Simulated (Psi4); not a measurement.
# B3LYP/def2-TZVPPD run of BH (SMILES [BH])

Aim: the vertical electron affinity of BH at B3LYP/def2-TZVPPD, from 2 runs. 

Program for the calculation: Psi4 1.11.

1 further run of the same task is left out (set aside as unsound or not needed).

**1. Starting point**

BH: 2 atoms, total charge 0, spin state singlet. As SMILES, `[BH]`. The bond length is the measured one.

Bond lengths: B1–H2 1.232 Å.

**2. Energy and gradient at B3LYP/def2-TZVPPD**

File bh.dat:

```
memory 1600 MB

molecule molecule1 {
  0 1
  B      0.00000000     0.00000000     0.00000000
  H      0.00000000     0.00000000     2.32889848
  units au
  symmetry c1
  no_reorient
  no_com
}

set puream true
set e_convergence 1e-09
set d_convergence 1e-08
set scf_type pk
set dft_radial_points 99
set dft_spherical_points 590

result, w = gradient("b3lyp/def2-TZVPPD", return_wfn=True)
oeprop(w, "WIBERG_LOWDIN_INDICES", "QUADRUPOLE", "MAYER_INDICES", title="B3LYP")
```

Command:

```bash
psi4 -i bh.dat -o bh.out -n 1
```

bh.out:

```text
Psi4 1.11 release

gradient() will perform analytic gradient computation.

   => Loading Basis Set <=

    Name: DEF2-TZVPPD
    Role: ORBITAL
    Keyword: BASIS

         ---------------------------------------------------------
                                   SCF
                              RKS Reference
                        1 Threads,   1525 MiB Core
         ---------------------------------------------------------

  ==> Geometry <==

    Molecular point group: c1
    Full point group: C_inf_v

    Geometry (in Bohr), charge = 0, multiplicity = 1:

       Center              X                  Y                   Z               Mass
    ------------   -----------------  -----------------  -----------------  -----------------
         B            0.000000000000     0.000000000000     0.000000000000    11.009305360000
         H            0.000000000000     0.000000000000     2.328898480000     1.007825032230

  Running in c1 symmetry.

  Rotational constants: A = ************  B =     11.01306  C =     11.01306 [cm^-1]
  Rotational constants: A = ************  B = 330163.20964  C = 330163.20964 [MHz]
  Nuclear repulsion =    2.146937723107621

  Charge       = 0
  Multiplicity = 1
  Electrons    = 6
  Nalpha       = 3
  Nbeta        = 3

  ==> Algorithm <==

  SCF Algorithm Type is PK.
  DIIS enabled.
  MOM disabled.
  Fractional occupation disabled.
  Guess Type is SAD.
  Energy threshold   = 1.00e-09
  Density threshold  = 1.00e-08
  Integral threshold = 1.00e-12

  ==> Primary Basis <==

  Basis Set: DEF2-TZVPPD
    Blend: DEF2-TZVPPD
    Number of shells: 20
    Number of basis functions: 54
    Number of Cartesian functions: 61
    Spherical Harmonics?: true
    Max angular momentum: 3

  ==> DFT Potential <==

   => LibXC <=

    Version 7.1.2

   => Composite Functional: B3LYP <=

    B3LYP Hyb-GGA Exchange-Correlation Functional

    Deriv               =              1
    GGA                 =           TRUE
    Meta                =          FALSE

    Exchange Hybrid     =           TRUE
    MP2 Hybrid          =          FALSE

   => Exchange Functionals <=

    0.0800   Slater exchange
    0.7200         Becke 88

   => Exact (HF) Exchange <=

    0.2000               HF

   => Correlation Functionals <=

    0.1900   Vosko, Wilk & Nusair (VWN5_RPA)
    0.8100   Lee, Yang & Parr

   => LibXC Density Thresholds  <==

    XC_HYB_GGA_XC_B3LYP:  1.00E-15

   => Molecular Quadrature <=

    Radial Scheme          =       TREUTLER
    Pruning Scheme         =           NONE
    Nuclear Scheme         =       TREUTLER

    Blocking Scheme        =         OCTREE
    BS radius alpha        =              1
    Pruning alpha          =              1
    Radial Points          =             99
    Spherical Points       =            590
    Total Points           =         114299
    Total Blocks           =            914
    Max Points             =            256
    Max Functions          =             54
    Weights Tolerance      =       1.00E-15

  ==> Integral Setup <==

  Using in-core PK algorithm.
   Calculation information:
      Number of atoms:                   2
      Number of AO shells:              20
      Number of primitives:             31
      Number of atomic orbitals:        61
      Number of basis functions:        54

      Integral cutoff                 1.00e-12
      Number of threads:                 1

  Performing in-core PK
  Using 2206710 doubles for integral storage.
  We computed 22155 shell quartets total.
  Whereas there are 22155 unique shell quartets.

  ==> DiskJK: Disk-Based J/K Matrices <==

    J tasked:                  Yes
    K tasked:                  Yes
    wK tasked:                  No
    Memory [MiB]:              967
    Schwarz Cutoff:          1E-12

  Cached 100.0% of DFT collocation blocks in 0.173 [GiB].

  Minimum eigenvalue in the overlap matrix is 1.0245430751E-03.
  Reciprocal condition number of the overlap matrix is 2.0743038695E-04.
    Using symmetric orthogonalization.

  ==> Pre-Iterations <==

  SCF Guess: Superposition of Atomic Densities via on-the-fly atomic UHF (no occupation information).

   -------------------------
    Irrep   Nso     Nmo
   -------------------------
     A         54      54
   -------------------------
    Total      54      54
   -------------------------

  ==> Iterations <==

                        Total Energy        Delta E     RMS |[F,P]|

   @RKS iter SAD:   -24.87606792885056   -2.48761e+01   0.00000e+00
   @RKS iter   1:   -25.28399306633815   -4.07925e-01   2.54408e-03 ADIIS/DIIS
   @RKS iter   2:   -25.29649801529258   -1.25049e-02   1.15314e-03 ADIIS/DIIS
   @RKS iter   3:   -25.29969381634287   -3.19580e-03   1.50478e-04 ADIIS/DIIS
   @RKS iter   4:   -25.29974837242117   -5.45561e-05   1.24302e-05 DIIS
   @RKS iter   5:   -25.29974872119660   -3.48775e-07   1.09780e-06 DIIS
   @RKS iter   6:   -25.29974872386478   -2.66818e-09   5.76048e-08 DIIS
   @RKS iter   7:   -25.29974872387973   -1.49498e-11   3.84550e-09 DIIS
  Energy and wave function converged.

  ==> Post-Iterations <==

   Electrons on quadrature grid:
      Ntotal   =    6.0000000006 ; deviation = 6.411e-10

    Orbital Energies [Eh]
    ---------------------

    Doubly Occupied:

       1A     -6.840417     2A     -0.487727     3A     -0.239888

    Virtual:

       4A     -0.096097     5A     -0.096097     6A      0.011121
       7A      0.077876     8A      0.108874     9A      0.118285
      10A      0.118285    11A      0.126032    12A      0.126032
      13A      0.147291    14A      0.147291    15A      0.196013
      16A      0.243636    17A      0.282878    18A      0.282878
      19A      0.339267    20A      0.471121    21A      0.519914
      22A      0.519914    23A      0.536353    24A      0.536353
      25A      0.739847    26A      0.883430    27A      0.883430
      28A      0.889088    29A      0.997228    30A      1.032938
      31A      1.032938    32A      1.372177    33A      1.679980
      34A      1.679980    35A      1.697120    36A      1.697120
      37A      1.870090    38A      1.870090    39A      1.871982
      40A      1.871982    41A      1.980883    42A      2.017939
      43A      2.017939    44A      2.443044    45A      2.878363
      46A      3.408083    47A      3.408083    48A      3.895186
      49A      3.895186    50A      4.172271    51A      4.172271
      52A      4.278726    53A      4.542587    54A     13.727451

    Final Occupation by Irrep:
              A
    DOCC [     3 ]
    NA   [     3 ]
    NB   [     3 ]

  @RKS Final Energy:   -25.29974872387973

   => Energetics <=

    Nuclear Repulsion Energy =              2.1469377231076212
    One-Electron Energy =                 -37.2438523253257756
    Two-Electron Energy =                  13.2704885127106369
    DFT Exchange-Correlation Energy =      -3.4733226343722112
    Empirical Dispersion Energy =           0.0000000000000000
    VV10 Nonlocal Energy =                  0.0000000000000000
    Total Energy =                        -25.2997487238797305

Computation Completed

Properties will be evaluated at   0.000000,   0.000000,   0.000000 [a0]

Properties computed using the SCF density matrix

 Multipole Moments:

 ------------------------------------------------------------------------------------
     Multipole            Electronic (a.u.)      Nuclear  (a.u.)        Total (a.u.)
 ------------------------------------------------------------------------------------

 L = 1.  Multiply by 2.5417464519 to convert [e a0] to [Debye]
 Dipole X            :         -0.0000000            0.0000000           -0.0000000
 Dipole Y            :         -0.0000000            0.0000000           -0.0000000
 Dipole Z            :         -1.7110910            2.3288985            0.6178075
 Magnitude           :                                                    0.6178075

 ------------------------------------------------------------------------------------

	total time  =          2 seconds =       0.03 minutes

         ------------------------------------------------------------
                                   SCF GRAD
         ------------------------------------------------------------

  ==> Geometry <==

    Molecular point group: c1
    Full point group: C_inf_v

    Geometry (in Bohr), charge = 0, multiplicity = 1:

       Center              X                  Y                   Z               Mass
    ------------   -----------------  -----------------  -----------------  -----------------
         B            0.000000000000     0.000000000000     0.000000000000    11.009305360000
         H            0.000000000000     0.000000000000     2.328898480000     1.007825032230

  Nuclear repulsion =    2.146937723107621

  ==> Basis Set <==

  Basis Set: DEF2-TZVPPD
    Blend: DEF2-TZVPPD
    Number of shells: 20
    Number of basis functions: 54
    Number of Cartesian functions: 61
    Spherical Harmonics?: true
    Max angular momentum: 3

  ==> DirectJKGrad: Integral-Direct SCF Gradients <==

    Gradient:                    1
    J tasked:                  Yes
    K tasked:                  Yes
    wK tasked:                  No
    Integrals threads:           1
    Schwarz Cutoff:          1E-12

  ==> DFT Potential <==

   => LibXC <=

    Version 7.1.2

   => Composite Functional: B3LYP <=

    B3LYP Hyb-GGA Exchange-Correlation Functional

    Deriv               =              1
    GGA                 =           TRUE
    Meta                =          FALSE

    Exchange Hybrid     =           TRUE
    MP2 Hybrid          =          FALSE

   => Exchange Functionals <=

    0.0800   Slater exchange
    0.7200         Becke 88

   => Exact (HF) Exchange <=

    0.2000               HF

   => Correlation Functionals <=

    0.1900   Vosko, Wilk & Nusair (VWN5_RPA)
    0.8100   Lee, Yang & Parr

   => LibXC Density Thresholds  <==

    XC_HYB_GGA_XC_B3LYP:  1.00E-15

   => Molecular Quadrature <=

    Radial Scheme          =       TREUTLER
    Pruning Scheme         =           NONE
    Nuclear Scheme         =       TREUTLER

    Blocking Scheme        =         OCTREE
    BS radius alpha        =              1
    Pruning alpha          =              1
    Radial Points          =             99
    Spherical Points       =            590
    Total Points           =         114299
    Total Blocks           =            914
    Max Points             =            256
    Max Functions          =             54
    Weights Tolerance      =       1.00E-15

  -Total Gradient:
     Atom            X                  Y                   Z
    ------   -----------------  -----------------  -----------------
       1        0.000000000005     0.000000000000    -0.000164400821
       2       -0.000000000005    -0.000000000000     0.000164413165

	total time  =          1 seconds =       0.02 minutes

Properties will be evaluated at   0.000000,   0.000000,   0.000000 [a0]

Properties computed using the B3LYP density matrix

 Multipole Moments:

 ------------------------------------------------------------------------------------
     Multipole            Electronic (a.u.)      Nuclear  (a.u.)        Total (a.u.)
 ------------------------------------------------------------------------------------

 L = 1.  Multiply by 2.5417464519 to convert [e a0] to [Debye]
 Dipole X            :         -0.0000000            0.0000000           -0.0000000
 Dipole Y            :         -0.0000000            0.0000000           -0.0000000
 Dipole Z            :         -1.7110910            2.3288985            0.6178075
 Magnitude           :                                                    0.6178075

 L = 2.  Multiply by 1.3450342976 to convert [e a0^2] to [Debye ang]
 Quadrupole XX       :         -5.0506648            0.0000000           -5.0506648
 Quadrupole XY       :         -0.0000000            0.0000000           -0.0000000
 Quadrupole XZ       :          0.0000000            0.0000000            0.0000000
 Quadrupole YY       :         -5.0506648            0.0000000           -5.0506648
 Quadrupole YZ       :          0.0000000            0.0000000            0.0000000
 Quadrupole ZZ       :        -12.7097785            5.4237681           -7.2860104
 Traceless XX        :          2.5530379           -1.8079227            0.7451152
 Traceless YY        :          2.5530379           -1.8079227            0.7451152
 Traceless ZZ        :         -5.1060758            3.6158454           -1.4902304

 ------------------------------------------------------------------------------------

  Mayer Bond Indices:

  Irrep: 1 Size: 2 x 2

                 1                   2

    1     0.00000000000000     0.99931256464815
    2     0.99931256464815     0.00000000000000

  Atomic Valences:

 #  #
 Irrep: 1
      1:    0.999312564648150
      2:    0.999312564648150

  Wiberg Bond Indices using Orthogonal Lowdin Orbitals:

  Irrep: 1 Size: 2 x 2

                 1                   2

    1     0.00000000000000     1.47294958582035
    2     1.47294958582035     0.00000000000000

  Atomic Valences:

 #  #
 Irrep: 1
      1:    1.472949585820353
      2:    1.472949585820353

    Psi4 run time: 0:00:02.96
```

Run time: 4.2 s. Hardware: 1 thread of AMD EPYC 7R43 (Zen 3), shared host; peak memory 0.4 GiB.

(Continued in part 2 of 2.)
